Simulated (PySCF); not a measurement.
A species of formula [C3H4NS]- has this rotational fingerprint, computed with PBE0-D3(BJ)/def2-SVP geometry optimisation, gas phase in PySCF:

* Rotational constants: A = 5975, B = 3079, C = 2161 MHz
* Dipole components (about the centre of mass): |μa| = 0.92 D, |μb| = 3.45 D, |μc| = 1.06 D
* Inertial defect: -14.88 u·Å²
* κ: -0.52

Question: Which candidate fits, each taken in the one conformer that was computed?
A. `[CH2:1]=[N:2][C:3](=[CH2:4])[S-:5]` (charge -1) with C1–N2–C3–C4 180°
B. `C[C@@H]([S-])C#N`
C. `[CH2:1]=[N:2]/[CH:3]=[CH:4]\[S-:5]` (charge -1) with C1–N2–C3–C4 180°
D. `[N:1]#[C:2][CH2:3][CH2:4][S-:5]` (charge -1) with C2–C3–C4–S5 180°

Answer: B. It is C[C@@H]([S-])C#N, an asymmetric top, point group C1. The candidates at the same level (rigid rotor, commonest isotopes):

| SMILES | A (MHz) | B (MHz) | C (MHz) | μa (D) | μb (D) | μc (D) | Δ (u·Å²) | point group | rotor |
| --- | --- | --- | --- | --- | --- | --- | --- | --- | --- |
| C[C@@H]([S-])C#N | 5975 | 3079 | 2161 | 0.92 | 3.45 | 1.06 | -14.88 | C1 | asymmetric top |
| N#CCC[S-] | 27888 | 1513 | 1461 | 3.33 | 0.69 | 0.00 | -6.26 | Cs | near-prolate asymmetric top |
| C=N/C=C\[S-] | 15805 | 1907 | 1702 | 2.52 | 1.60 | 0.00 | 0.00 | Cs | near-prolate asymmetric top |
| C=NC(=C)[S-] | 5573 | 4094 | 2360 | 2.34 | 0.05 | 0.00 | 0.00 | Cs | asymmetric top |

`C=N/C=C\[S-]` has A 165 % too high; `C=NC(=C)[S-]` has B 33 % too high; `N#CCC[S-]` has A 367 % too high. No structure here is proved a minimum.

Run times: 4 timed runs behind this (PBE0-D3(BJ)/def2-SVP geometry optimisation; inputs of 9 atoms) took 12 to 22 s of wall time each, on one thread (processor not recorded).
